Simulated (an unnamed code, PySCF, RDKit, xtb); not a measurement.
Complex: H2O (SMILES O) (first 3 atoms) with H2O (SMILES O); geometry from B3LYP-D3(BJ)/def2-TZVP, rigid monomers moved along the line of their centres of mass till O1···H5 is 2.22 Å.
(charge 0, multiplicity 1):
| atom | x (Å) | y (Å) | z (Å) |
|---|---|---|---|
| O | -0.0923 | 0.2460 | 0.6045 |
| H | 0.7779 | 0.2731 | 0.1918 |
| H | -0.5507 | -0.4981 | 0.1986 |
| O | 0.3003 | -0.4202 | 3.6952 |
| H | 0.1401 | -0.1442 | 2.7785 |
| H | -0.0954 | 0.2652 | 4.2414 |

| level | interaction energy (meV) | minus MP2/CBS(aug-cc-pVTZ, aug-cc-pVQZ) + ΔCCSD(T)/aug-cc-pVTZ | cost |
|---|---|---|---|
| UFF | 116.5 | 312.4 | - |
| GFN1-xTB | -183.8 | 12.0 | - |
| HF/STO-3G (no counterpoise) | -163.7 | 32.2 | - |
| HF/aug-cc-pVDZ | -162.0 | 33.8 | - |
| BP86/6-31G* (no counterpoise) | -263.8 | -68.0 | - |
| B3LYP/6-31G* (no counterpoise) | -281.6 | -85.8 | - |
| PBE0/def2-TZVPPD | -190.4 | 5.5 | ×1 |
| PBE0-D3(BJ)/def2-TZVPPD | -203.5 | -7.7 | ×1 |
| M06-2X/6-31G* (no counterpoise) | -282.7 | -86.8 | - |
| wB97X-V/def2-TZVPPD | -196.6 | -0.7 | ×3 |
| CCSD/aug-cc-pVDZ | -177.0 | 18.9 | - |
| CCSD/aug-cc-pVTZ | -183.4 | 12.4 | - |
| CCSD(T)/aug-cc-pVTZ | -189.7 | 6.2 | ×40 |
| MP2/CBS(aug-cc-pVTZ, aug-cc-pVQZ) + ΔCCSD(T)/aug-cc-pVTZ | -195.9 | 0.0 | ×40 |

 The comparison column counts from a level with limits of its own.

The rows run from -282.7 (M06-2X/6-31G* (no counterpoise)) to 116.5 meV (UFF). The dispersion term adds -13.2 in PBE0-D3(BJ).

Counterpoise-corrected where a basis set is named; no monomer relaxation. Rows marked so take none. RDKit's UFF carries no charges.

Cores are frozen in the correlated methods. CBS: X⁻³ extrapolation of the correlation energy, Hartree–Fock from the larger set. Rows in 6-31G*, STO-3G carry no dispersion term and start afresh at each structure (6-31G* with six Cartesian d functions).

Programs: unnamed code (Gaussian orbitals); PySCF for 6-31G* rows, STO-3G rows, the dispersion terms; RDKit for the force fields; xtb for the GFN methods. Each number belongs to the level named beside it.

Costs are rough ratios of core time to PBE/def2-TZVPPD (about 2.0 s over the structures, on one shared machine); a dash marks a level with no comparable run of its own.

The unnamed code is a first-principles code.
